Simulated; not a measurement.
The input, for the program:

```yaml
crystal:
  periodic: [false, false, false]
  atoms:
    - {symbol: Si, position_ang: [0.000000, 0.000000, 0.000000]}
    - {symbol: Ga, position_ang: [0.000000, 0.000000, 4.540000]}
basis:
  gaussian: {orbitals: cc-pVDZ}
magnetization: {spin_polarized: false, initial_magnetization: 3}
hamiltonian: {xc: {name: B3LYP}}
correlation: {method: bccd, electrons: valence}
scf: {lower_state_search: light}
output: {forces: true}
```

```sh
$ dft run in.yaml --threads 1 --pin off --events-out ev --progress --plain --max-ram 2393MiB
```

The program prints:

```
509 factors; integrals over basis functions are off by at most 2.1e-4 eV
mean field evaluation 1: about -60249.8231 eV, gradient 1.2e1 eV
mean field evaluation 2: about -60249.8276 eV, gradient 1.2e1 eV
mean field evaluation 4: about -60232.1298 eV, gradient 2.6e1 eV
mean field evaluation 8: about -60250.2889 eV, gradient 8.6e0 eV
mean field evaluation 16: about -60252.3287 eV, gradient 9.8e-3 eV
mean field evaluation 32: about -60251.9128 eV, gradient 9.3e-6 eV
mean field evaluation 64: about -60251.9454 eV, gradient 3.2e-1 eV
mean field evaluation 96: about -60252.3275 eV, gradient 1.6e-1 eV
mean field evaluation 128: about -60252.3277 eV, gradient 1.3e-1 eV
mean field evaluation 160: about -60251.9057 eV, gradient 7.5e-1 eV
mean field -60252.32873383 eV, -2214.2322404731 hartree, gradient 7.0e-7 eV, S^2 3.750000; 17 other end points of the search recorded, 0 dependent functions left out
...
cycle  13  -4.12974261 eV  change    1.4e-5 eV  update   3.8e-5
cycle  14  -4.12973542 eV  change    7.2e-6 eV  update   1.7e-5
cycle  15  -4.12973517 eV  change    2.4e-7 eV  update   8.4e-6
cycle  16  -4.12973839 eV  change   -3.2e-6 eV  update   3.9e-6
cycle  17  -4.12973898 eV  change   -5.9e-7 eV  update   2.2e-6
cycle  18  -4.12973941 eV  change   -4.3e-7 eV  update   1.1e-6
cycle  19  -4.12973896 eV  change    4.5e-7 eV  update   5.0e-7
cycle  20  -4.12973870 eV  change    2.6e-7 eV  update   2.4e-7
cycle  21  -4.12973860 eV  change    1.0e-7 eV  update   1.1e-7
cycle  22  -4.12973860 eV  change   -7.7e-9 eV  update   5.4e-8
WARN: these amplitudes may be one of several solutions (largest doubles amplitude 0.09, level shift 0.76 eV)
the calculation of the forces begins
Total energy: -60196.22294783 eV, -2212.1703908674 hartree
Atom 0 at     0.000000     0.000000     0.000000 Å, force    -0.000000    -0.000000     0.267930 eV/Å
Atom 1 at     0.000000     0.000000     4.540000 Å, force     0.000000    -0.000000    -0.267930 eV/Å
Dipole moment:    -0.000000    -0.000000     0.369571 e Å
```

Forces (eV/Å):
```
Si   0.000  0.000  0.268
Ga   0.000  0.000 -0.268
```

Ran on 1 thread of Arm Neoverse V1, shared host: 27 s wall, 0.16 GiB peak host memory.
